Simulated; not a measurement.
System: C4H10N, net charge 0, doublet state. It need not be the lowest isomer of its formula. SMILES: C[C](C)CN
Structure (B3LYP-D3(BJ)/def2-TZVP minimum search):
```
C
C 1 1.4889
H 2 1.0925 1 112.01
H 2 1.0931 3 108.40 1 123.48
H 2 1.1031 3 106.71 4 114.01
C 1 1.4891 2 118.53 3 164.68
H 6 1.0891 1 111.33 2 -171.08
H 6 1.0935 7 109.18 1 -123.57
H 6 1.1031 7 107.31 8 -114.78
C 1 1.4945 2 118.36 3 -37.56
H 10 1.1001 1 108.77 2 28.68
H 10 1.1038 11 105.74 1 117.66
N 10 1.4669 11 113.56 12 116.43
H 13 1.0127 10 110.70 11 -61.80
H 13 1.0138 14 107.55 10 -120.36
```
Charge 0, spin multiplicity 2.


Property: enthalpy of formation at 298 K (from the atomisation energy, B3LYP-D3(BJ)/def2-TZVP harmonic zero-point and thermal terms from the program, and the atoms' enthalpies of formation in the G2/97 table; no spin-orbit terms, and no core term in the frozen-core levels), in eV. Cores are frozen in the correlated levels unless marked. Open shells are spin-unrestricted. Spin-orbit coupling is left out. Non-relativistic. The coupled-cluster limit lacks core correlation, which all-electron functionals hold. Basis-set limits of correlation are two-point, X^-3; Hartree-Fock from the larger set.

```csv
level,program,enthalpy of formation at 298 K (eV)
HF/6-31G,unnamed code,18.55
r2SCAN-D4/def2-TZVPD,unnamed code + dftd4,0.79
PBE0-D3(BJ)/def2-TZVP,unnamed code + dftd3,0.46
r2SCANh/def2-TZVPD,unnamed code,1.11
```

Question: Estimate the value at CCSD(T)/CBS(cc-pVTZ,cc-pVQZ) as computed with an electronic-structure code.

Answer: 1.06 eV, so r2SCANh/def2-TZVPD differs from it by 0.05 eV.
